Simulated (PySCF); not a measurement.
Isomers of [C4H8P]+.

All values: PBE0/pcSseg-1 (PySCF) at GFN2-xTB geometries, gas phase, one conformer each.

Problem. Rank by HOMO–LUMO gap, highest first.
A. `[CH3:1][CH2:2][PH+:3]1[CH:4]=[CH:5]1` (charge +1) with C1–C2–P3–C4 -26°
B. `[CH3:1][CH2:2][C:3]1=[CH:4][PH2+:5]1` (charge +1) with C1–C2–C3–C4 -128°
C. `C1=CC[PH2+]C1`
D. `[CH:1]#[C:2][CH2:3][PH2+:4][CH3:5]` (charge +1) with C2–C3–P4–C5 59°

Solution. A (8.11 eV), D (7.75 eV), B (7.56 eV), C (7.28 eV).

Problem. Rank by HOMO energy, lowest first.
A. `[CH:1]#[C:2][CH2:3][PH2+:4][CH3:5]` (charge +1) with C2–C3–P4–C5 59°
B. `[CH3:1][CH2:2][PH+:3]1[CH:4]=[CH:5]1` (charge +1) with C1–C2–P3–C4 -26°
C. `C1=CC[PH2+]C1`
D. `[CH3:1][CH2:2][C:3]1=[CH:4][PH2+:5]1` (charge +1) with C1–C2–C3–C4 -128°

Solution. B (-14.25 eV), D (-13.85 eV), A (-12.44 eV), C (-12.29 eV).

Problem. Rank by the highest Hirshfeld charge on any atom, lowest value first.
A. `[CH3:1][CH2:2][PH+:3]1[CH:4]=[CH:5]1` (charge +1) with C1–C2–P3–C4 -26°
B. `[CH:1]#[C:2][CH2:3][PH2+:4][CH3:5]` (charge +1) with C2–C3–P4–C5 59°
C. `[CH3:1][CH2:2][C:3]1=[CH:4][PH2+:5]1` (charge +1) with C1–C2–C3–C4 -128°

Solution. C (+0.427 e), A (+0.449 e), B (+0.504 e).

All values together:

```tsv
SMILES	HOMO (eV)	LUMO (eV)	lowest IAO charge (e)	highest IAO charge (e)	lowest Hirshfeld charge (e)	highest Hirshfeld charge (e)
CC[PH+]1C=C1	-14.25	-6.14	-0.451 (C)	+0.954 (P)	-0.096 (C)	+0.449 (P)
C#CC[PH2+]C	-12.44	-4.69	-0.639 (C)	+0.944 (P)	-0.108 (C)	+0.504 (P)
C1=CC[PH2+]C1	-12.29	-5.01	-0.469 (C)	+0.898 (P)	-0.068 (C)	+0.505 (P)
CCC1=C[PH2+]1	-13.85	-6.29	-0.415 (C)	+0.758 (P)	-0.097 (C)	+0.427 (P)
```

Conformers: `[CH3:1][CH2:2][PH+:3]1[CH:4]=[CH:5]1` (charge +1) with C1–C2–P3–C4 -26°; `[CH:1]#[C:2][CH2:3][PH2+:4][CH3:5]` (charge +1) with C2–C3–P4–C5 59°; `[CH3:1][CH2:2][C:3]1=[CH:4][PH2+:5]1` (charge +1) with C1–C2–C3–C4 -128°.

Cost: 4 timed runs behind this (PBE0/pcSseg-1 NMR shielding; inputs of 13 atoms) took 11 to 48 s of wall time each, on one thread of Arm Neoverse V1 or Arm Neoverse V2 (where recorded). Some hosts were shared with other jobs.
